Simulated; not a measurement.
## Ligand exchange: C5H10O + MgH(SH) → C5H10S + MgH(OH)

Species: C5H10O (cyclopentanol) `OC1CCCC1`, singlet; MgH(SH), singlet; C5H10S (cyclopentanethiol) `SC1CCCC1`, singlet; MgH(OH), singlet. The partners trade OH for SH: C–OH and Mg–SH bonds give way to C–SH and Mg–OH.

Shapes, held fixed at every level: PBE0-D4/def2-TZVP. Flexible molecules stand in one conformer, not always the lowest. Programs: an electronic-structure code. The zero-point and thermal change to 298 K, harmonic and unscaled (PBE0-D4/def2-TZVP), is -1.5 kJ/mol.

```json
{"level": "HF/def2-TZVPP", "kind": "Hartree–Fock", "ΔH(298 K) (kJ/mol)": "-5.4", "less CCSD(T)/def2-TZVPP": "+13.6"}
{"level": "PBE-D4/def2-TZVPP", "kind": "GGA", "ΔH(298 K) (kJ/mol)": "-14.6", "less CCSD(T)/def2-TZVPP": "+4.4"}
{"level": "r2SCAN-D4/def2-TZVPP", "kind": "meta-GGA", "ΔH(298 K) (kJ/mol)": "-15.9", "less CCSD(T)/def2-TZVPP": "+3.1"}
{"level": "PBE0-D4/def2-TZVPP", "kind": "global hybrid", "ΔH(298 K) (kJ/mol)": "-12.6", "less CCSD(T)/def2-TZVPP": "+6.4"}
{"level": "MP2/def2-SVP", "kind": "perturbation theory", "ΔH(298 K) (kJ/mol)": "-27.5", "less CCSD(T)/def2-TZVPP": "-8.5"}
{"level": "CCSD/def2-TZVPP", "kind": "coupled cluster or CI", "ΔH(298 K) (kJ/mol)": "-18.1", "less CCSD(T)/def2-TZVPP": "+0.9"}
{"level": "CCSD(T)/def2-TZVPP", "kind": "coupled cluster or CI", "ΔH(298 K) (kJ/mol)": "-19.0", "less CCSD(T)/def2-TZVPP": "0.0"}
```

The highest level, CCSD(T)/def2-TZVPP, gives ΔH(298 K) = -19.0 kJ/mol; the levels span -27.5 to -5.4. The column of differences is taken from that level and isn't an error. No measured value is set beside it here. Correlated rows may include outer-core shells of Mg, which these sets cover unevenly.

Run times: 24 timed runs behind this (inputs of 4 to 16 atoms) took 0.25 s to 3 min of wall time each (median 3.8 s), on 2 to 4 threads of AMD EPYC 7R13 or Arm Neoverse V1 (where recorded), plus one NVIDIA H100 GPU for 12 of the runs. Some hosts and some GPUs were shared, and the program was a development build.
